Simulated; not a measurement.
These are frozen-core CCSD(T)/cc-pVDZ // B3LYP-D3(BJ)/def2-TZVP in values and carry that method's errors.

Input:
```yaml
crystal:
  periodic: [false, false, false]
  atoms:
    - { symbol: C, position_ang: [1.304923, 0.264658, 0.461541] }
    - { symbol: C, position_ang: [-0.000014, -0.000003, 0.000004] }
    - { symbol: C, position_ang: [-0.494432, -1.319649, 0.003231] }
    - { symbol: C, position_ang: [-0.81051, 1.05499, -0.464759] }
    - { symbol: H, position_ang: [1.700711, 1.270463, 0.46611] }
    - { symbol: H, position_ang: [1.940508, -0.531973, 0.821709] }
    - { symbol: H, position_ang: [0.113053, -2.141066, 0.356155] }
    - { symbol: H, position_ang: [-1.492639, -1.54124, -0.347197] }
    - { symbol: H, position_ang: [-0.447857, 2.073177, -0.474465] }
    - { symbol: H, position_ang: [-1.813743, 0.870645, -0.82233] }
basis:
  gaussian: { orbitals: cc-pVDZ }
correlation:
  method: ccsd_t
magnetization:
  spin_polarized: true
  initial_magnetization: 2
```

Output:

```
WARN dft: RAYON_NUM_THREADS=2 ignored (pool sized by the plan → 2); use --threads N
Functional definition: HF
784 factors; integrals over basis functions are off by at most 1.1e-3 eV
mean field evaluation 1: about -4212.4469 eV, gradient 1.8e1 eV
mean field evaluation 2: about -4212.6269 eV, gradient 1.8e1 eV
mean field evaluation 4: about -4215.2308 eV, gradient 2.9e0 eV
mean field evaluation 8: about -4215.3913 eV, gradient 1.5e-1 eV
mean field evaluation 16: about -4212.4469 eV, gradient 1.8e1 eV
mean field -4215.39173766 eV, -154.9127890639 hartree, gradient 1.8e-6 eV, S^2 2.191666; 0 other end points of the search recorded, 0 dependent functions left out
4 core orbitals not correlated
reference -4215.39173766 eV, -154.9127890639 hartree; 12, 10 occupied and 70, 72 virtual orbitals, 784 factors
second order -12.98038053 eV of doubles, -0.00000000 eV of singles
cycle   1  -14.01482821 eV  change    -1.0e0 eV  update   8.9e-2
cycle   2  -14.49591473 eV  change   -4.8e-1 eV  update   3.6e-2
cycle   3  -14.60613382 eV  change   -1.1e-1 eV  update   2.0e-2
cycle   4  -14.61050650 eV  change   -4.4e-3 eV  update   8.8e-3
cycle   5  -14.61056104 eV  change   -5.5e-5 eV  update   2.3e-3
cycle   6  -14.61140309 eV  change   -8.4e-4 eV  update   8.1e-4
cycle   7  -14.61152451 eV  change   -1.2e-4 eV  update   2.9e-4
cycle   8  -14.61155248 eV  change   -2.8e-5 eV  update   8.1e-5
cycle   9  -14.61155519 eV  change   -2.7e-6 eV  update   2.6e-5
perturbative correction -0.45553132 eV, -0.0167404673 hartree
Total energy: -4230.45882418 eV, -155.4664942806 hartree
```
